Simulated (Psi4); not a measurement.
**PBE0/def2-SVPD run of B2PH5 (SMILES BPB)**

What is the vertical singlet–triplet gap of B2PH5 at PBE0/def2-SVPD? 

The calculation is run with Psi4 1.11.

## (1) The structure to begin with

The species is B2PH5 (8 atoms), meant as a singlet with charge 0. As SMILES, `BPB`. The shape is that of a GFN2-xTB optimisation.

Bond lengths: B1–P2 1.795 Å, P2–B3 1.795 Å, B1–H4 1.168 Å, B1–H5 1.171 Å, P2–H6 1.376 Å, B3–H7 1.168 Å, B3–H8 1.171 Å. Angles: B1–P2–B3 128.2°, B1–P2–H6 115.8°, B3–P2–H6 115.8°, P2–B1–H4 121.0°, P2–B1–H5 118.0°, P2–B3–H7 121.0°, P2–B3–H8 118.0°, H4–B1–H5 121.0°, H7–B3–H8 121.0°.

## (2) Energy and gradient at PBE0/def2-SVPD

b2h5p.inp reads:

```
memory 1.6 GB

molecule mol {
  0 1
  B
  P 1 1.795247
  B 2 1.795188 1 128.23288
  H 1 1.168109 2 120.99552 3 176.33803
  H 1 1.170501 4 120.98984 2 -179.67786
  H 2 1.375544 3 115.81639 1 174.78374
  H 3 1.168474 2 121.0249 6 -1.51389
  H 3 1.170686 7 121.00303 2 179.6451
  symmetry c1
}

set {
  basis                def2-SVPD
  puream               true
  e_convergence        1e-09
  d_convergence        1e-08
  scf_type             pk
  dft_radial_points    99
  dft_spherical_points 590
}

e_tot, wfn = gradient('pbe0', return_wfn=True)
```

Launch:

```bash
psi4 b2h5p.inp b2h5p.out -n 1
```

b2h5p.out:

```text
[...]
  Running in c1 symmetry.
[...]
  Nuclear repulsion =   81.814135561129817
[...]
  Multiplicity = 1
[...]
  Nalpha       = 15
  Nbeta        = 15
[...]
    Number of basis functions: 104
[...]
   @RKS iter   1:  -393.56152271929346   -4.27370e-01   3.48758e-03 ADIIS/DIIS
[...]
   @RKS iter  10:  -393.66833676066585   -5.32623e-11   7.54879e-09 DIIS
[...]
    Orbital Energies [Eh]
    ---------------------
    Doubly Occupied:
       1A    -77.206485     2A     -6.805962     3A     -6.805887
       4A     -6.620886     5A     -4.761048     6A     -4.759455
       7A     -4.758868     8A     -0.691971     9A     -0.539130
      10A     -0.498234    11A     -0.419009    12A     -0.378637
      13A     -0.357080    14A     -0.350446    15A     -0.281739
[...]
  @RKS Final Energy:  -393.66833676066585
   => Energetics <=
    Nuclear Repulsion Energy =             81.8141355611298167
    One-Electron Energy =                -702.7696235944979435
    Two-Electron Energy =                 252.2489396179930452
    DFT Exchange-Correlation Energy =     -24.9617883452907598
    Empirical Dispersion Energy =           0.0000000000000000
    VV10 Nonlocal Energy =                  0.0000000000000000
    Total Energy =                       -393.6683367606658521
[...]
 Multipole Moments:
 ------------------------------------------------------------------------------------
     Multipole            Electronic (a.u.)      Nuclear  (a.u.)        Total (a.u.)
 ------------------------------------------------------------------------------------
 L = 1.  Multiply by 2.5417464519 to convert [e a0] to [Debye]
 Dipole X            :          0.0688089           -0.0874330           -0.0186241
 Dipole Y            :          0.7420840           -0.4589777            0.2831063
 Dipole Z            :          0.3608416           -0.2235779            0.1372637
 Magnitude           :                                                    0.3151783
[...]
  -Total Gradient:
     Atom            X                  Y                   Z
    ------   -----------------  -----------------  -----------------
       1       -0.000229604434     0.002926798678     0.002031129204
       2       -0.000690404060    -0.000719533542    -0.000312533041
       3       -0.000238087271     0.003462488743     0.000877263090
       4        0.000957168177    -0.015414131761     0.007377959624
       5       -0.000990494598     0.014598319713     0.006591568010
       6        0.001213355435    -0.015277692417    -0.007433444637
       7        0.000952065264    -0.003707763669    -0.016468888712
       8       -0.000974407740     0.014129194364     0.007335818312
[...]
```

Run time: 20 s. Hardware: 1 thread of Intel Xeon 6975P-C (Granite Rapids), shared host; peak memory 0.7 GiB.

## (3) The triplet, same level

job.json reads:

```json
{
 "schema_name": "qcschema_input",
 "schema_version": 1,
 "molecule": {
  "schema_name": "qcschema_molecule",
  "schema_version": 2,
  "symbols": ["B", "P", "B", "H", "H", "H", "H", "H"],
  "geometry": [-2.31090828, 1.42695109, -1.46111734, -0.10059012, 0.46133884, 0.92452961, 2.43751993, -1.77322451, 0.65399642, -3.95559362, 2.82160677, -0.98932832, -2.04851981, 0.62553714, -3.50598998, -0.51988255, 1.41534818, 3.30590578, 3.66657891, -2.31708769, 2.40594261, 2.83139555, -2.66043203, -1.33393877],
  "molecular_charge": 0,
  "molecular_multiplicity": 3,
  "fix_symmetry": "c1"
 },
 "driver": "gradient",
 "model": {
  "method": "pbe0",
  "basis": "def2-SVPD"
 },
 "keywords": {
  "reference": "uks",
  "puream": true,
  "e_convergence": 1e-09,
  "d_convergence": 1e-08,
  "scf_type": "pk",
  "dft_radial_points": 99,
  "dft_spherical_points": 590,
  "maxiter": 200
 }
}
```

Launch:

```bash
psi4 --qcschema job.json -n 1 --memory 1600MB
```

stdout, cut to the lines that bear on the results:

```text
[...]
  Running in c1 symmetry.
[...]
  Nuclear repulsion =   81.814146587724636
[...]
  Multiplicity = 3
[...]
  Nalpha       = 16
  Nbeta        = 14
[...]
    Number of basis functions: 104
[...]
   @UKS iter   1:  -393.40236781448391   -2.68215e-01   4.25431e-03 ADIIS/DIIS
[...]
   @UKS iter  12:  -393.55890069159761   -1.93268e-12   3.95676e-09 DIIS
[...]
   @S^2 Observed:                2.007567988E+00
[...]
  @UKS Final Energy:  -393.55890069159761
   => Energetics <=
    Nuclear Repulsion Energy =             81.8141465877246361
    One-Electron Energy =                -701.8685258760347097
    Two-Electron Energy =                 251.4601151762758491
    DFT Exchange-Correlation Energy =     -24.9646365795633685
    Empirical Dispersion Energy =           0.0000000000000000
    VV10 Nonlocal Energy =                  0.0000000000000000
    Total Energy =                       -393.5589006915976142
[...]
 Multipole Moments:
 ------------------------------------------------------------------------------------
     Multipole            Electronic (a.u.)      Nuclear  (a.u.)        Total (a.u.)
 ------------------------------------------------------------------------------------
 L = 1.  Multiply by 2.5417464519 to convert [e a0] to [Debye]
 Dipole X            :         -0.0994123            0.0018183           -0.0975940
 Dipole Y            :          0.6065683           -0.2826663            0.3239019
 Dipole Z            :          1.1428564           -0.4340362            0.7088202
 Magnitude           :                                                    0.7854064
[...]
  -Total Gradient:
     Atom            X                  Y                   Z
    ------   -----------------  -----------------  -----------------
       1        0.018143651658    -0.011503019312     0.013248527047
       2        0.000468886970     0.002110272740     0.002267757141
       3       -0.020491678146     0.014510910298    -0.003964576962
       4        0.011449765147    -0.011032237124    -0.006970586636
       5       -0.004742713846     0.007677421303     0.013478168760
       6        0.002701264456    -0.008021618075    -0.018245573027
       7       -0.007519689866     0.001815794596    -0.015313098003
       8       -0.000009582061     0.004441188617     0.015497640082
[...]
```

The result, in JSON:

```text
{
 "driver": "gradient",
 "model": {
  "method": "pbe0",
  "basis": "def2-SVPD"
 },
 "success": true,
 "return_result": [0.018143651658485006, -0.011503019312113463, 0.013248527047207116, 0.00046888697036376326, 0.0021102727403690767, 0.0022677571408858403, -0.020491678145714433, 0.014510910297951304, -0.003964576961739687, 0.011449765146503282, -0.011032237123809144, -0.00697058663635481, -0.004742713846295321, 0.007677421302897516, 0.013478168760363202, 0.0027012644561913574, -0.0080216180750083, -0.018245573026620554, -0.007519689865804605, 0.0018157945958539798, -0.015313098002570275, -9.5820613166403e-06, 0.004441188617429176, 0.015497640082400788],
 "properties": {
  "calcinfo_nbasis": 104,
  "calcinfo_nmo": 104,
  "calcinfo_nalpha": 16,
  "calcinfo_nbeta": 14,
  "calcinfo_natom": 8,
  "nuclear_repulsion_energy": 81.81414658772464,
  "return_energy": -393.5589006915976,
  "return_gradient": [0.018143651658485006, -0.011503019312113463, 0.013248527047207116, 0.00046888697036376326, 0.0021102727403690767, 0.0022677571408858403, -0.020491678145714433, 0.014510910297951304, -0.003964576961739687, 0.011449765146503282, -0.011032237123809144, -0.00697058663635481, -0.004742713846295321, 0.007677421302897516, 0.013478168760363202, 0.0027012644561913574, -0.0080216180750083, -0.018245573026620554, -0.007519689865804605, 0.0018157945958539798, -0.015313098002570275, -9.5820613166403e-06, 0.004441188617429176, 0.015497640082400788],
  "scf_one_electron_energy": -701.8685258760347,
  "scf_two_electron_energy": 251.46011517627585,
  "scf_xc_energy": -24.96463657956337,
  "scf_dipole_moment": [-0.09759400588558975, 0.3239019364618023, 0.7088202085706148],
  "scf_total_energy": -393.5589006915976,
  "scf_total_gradient": [0.018143651658485006, -0.011503019312113463, 0.013248527047207116, 0.00046888697036376326, 0.0021102727403690767, 0.0022677571408858403, -0.020491678145714433, 0.014510910297951304, -0.003964576961739687, 0.011449765146503282, -0.011032237123809144, -0.00697058663635481, -0.004742713846295321, 0.007677421302897516, 0.013478168760363202, 0.0027012644561913574, -0.0080216180750083, -0.018245573026620554, -0.007519689865804605, 0.0018157945958539798, -0.015313098002570275, -9.5820613166403e-06, 0.004441188617429176, 0.015497640082400788],
  "scf_iterations": 12
 }
}
```

It took 29 s on 1 thread of Intel Xeon 6975P-C (Granite Rapids), shared host; peak memory 0.7 GiB.

## (4) Outcome

Level: PBE0/def2-SVPD.

| quantity | value |
| --- | --- |
| singlet: total energy | -393.66834 Eh |
| singlet: dipole moment | 0.80 D |
| singlet: HOMO energy | -7.67 eV |
| singlet: LUMO energy | -2.50 eV |
| singlet: HOMO–LUMO gap | 5.17 eV |
| singlet: largest force on an atom | 0.880 eV/Å |
| triplet: total energy | -393.55890 Eh |
| triplet: dipole moment | 2.00 D |
| triplet: HOMO energy (highest over α and β) | -4.81 eV |
| triplet: ⟨S²⟩ | 2.008 |
| triplet: largest force on an atom | 1.307 eV/Å |
| vertical energy of the triplet above the singlet | 2.978 eV |

In words: At this shape the triplet lies 2.98 eV (287 kJ/mol) above the singlet. The largest force (singlet) is 0.88 eV/Å: the shape isn't a stationary point for this species at this level.
